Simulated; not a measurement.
in.yaml

```yaml
crystal:
  periodic: [false, false, false]
  atoms:
    - {symbol: B, position_ang: [0.000000, 0.000000, 0.000000]}
    - {symbol: N, position_ang: [0.000000, 0.000000, 2.342000]}
basis:
  gaussian: {orbitals: 6-31G, fitting: {mean_field: def2-universal-jkfit}}
correlation: {method: fic_mrcisd_q, electrons: outside_noble_gas, active_space: {window: {electrons: 8, orbitals: 4}, states: [{multiplicity: 1, weights: [0.5, 1, 1, 0.5]}]}}
accuracy: high
```

```sh
$ dft run in.yaml --threads 1 --pin off --events-out ev --progress --plain --max-ram 2393MiB
```

Output:

```
152 factors; integrals over basis functions are off by at most 4.1e-3 eV
mean field evaluation 1: about -2136.1732 eV, gradient 3.2e1 eV
mean field evaluation 2: about -2105.5492 eV, gradient 9.9e1 eV
mean field evaluation 4: about -2140.8354 eV, gradient 1.3e0 eV
mean field evaluation 8: about -2140.8475 eV, gradient 5.8e-7 eV
mean field evaluation 16: about -2142.8900 eV, gradient 7.2e-5 eV
mean field evaluation 32: about -2128.4734 eV, gradient 1.3e1 eV
mean field evaluation 64: about -2140.1977 eV, gradient 7.7e0 eV
mean field evaluation 96: about -2131.8848 eV, gradient 5.1e1 eV
mean field -2142.88998277 eV, -78.7497543637 hartree, gradient 5.6e-9 eV, S^2 0.000000; 10 other end points of the search recorded, 0 dependent functions left out; unrestricted orbitals would lower it
reference -2142.88998277 eV, -78.7497543637 hartree; 6, 6 occupied and 12, 12 virtual orbitals, 152 factors
Error: 4 states are sought, and the space of determinants holds 1 states of this symmetry and spin
```

The run gave no result to rely on (stopped by an error).

Ran on 1 thread of Arm Neoverse V2, shared host: 0.15 s wall, 0.15 GiB peak host memory.
